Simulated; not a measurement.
Gas-phase electronic energies from the program, PBE0-D4/def2-TZVP geometries. CBS: MP2 limit from def2 TZ/QZ plus the TZ coupled-cluster correction, frozen cores. This one scheme is used for every species. DFT in def2-TZVPP. B3LYP here is the variant with VWN-RPA as its local correlation; programs differ in this. Each species was taken in one conformer, which may not be the lowest.

Reaction (formal hydrolysis of a C–N bond): `N=C(N)F` + H₂O → `N=C(O)F` + NH₃

| level | ΔE (kJ/mol) | difference from CCSD(T)/CBS |
| --- | --- | --- |
| BLYP-D4 | 14.3 | -1.0 |
| r2SCAN0-D4 | 12.1 | -3.2 |
| CAM-B3LYP-D4 | 13.1 | -2.2 |
| ωB97X-V | 10.8 | -4.5 |
| B3LYP | 12.5 | -2.8 |
| r2SCAN0 | 11.8 | -3.5 |
| LC-ωPBE | 12.5 | -2.8 |
| HF/def2-SVP | 4.2 | -11.1 |
| CCSD(T)/def2-TZVPP | 10.6 | -4.7 |
| HF/CBS(def2) | 7.6 | -7.7 |
| CCSD(T)/CBS | 15.3 | 0 |

Largest T1 diagnostic among the species: 0.013.

At CCSD(T), def2-SVP lies −12.4 kJ/mol from the extrapolated value and def2-TZVPP −4.7 kJ/mol. In def2-TZVPP, CCSD(T) changes the Hartree–Fock value by +3.6 kJ/mol (the triples alone add +0.0 kJ/mol) and MP2 changes it by +7.6 kJ/mol. Leaving LDA and LC-ωPBE aside and taking each functional with its dispersion term where it has one, the values, not all of them listed here, spread over 6.8 kJ/mol, from B97M-V to BLYP-D4.

CCSD(T)/CBS has its own doubt, a few kJ/mol and more with outer-core shells, so smaller differences from it don't rank the levels.

Wall times of runs on species here (3 to 7 atoms): BLYP-D4/def2-TZVPP single point (4 runs), 0.2 to 1.6 s each; LC-wPBE/def2-TZVPP single point (3 runs), 0.75 to 1.9 s each; B97M-V/def2-TZVPP single point (4 runs), 0.55 to 6 s each; PBE0-D4/def2-TZVP vibrational analysis (4 runs), 0.8 to 57 s each. They ran on 2 threads of various AMD EPYC and Arm Neoverse processors (where recorded). Some hosts were shared with other jobs. The program was a development build.
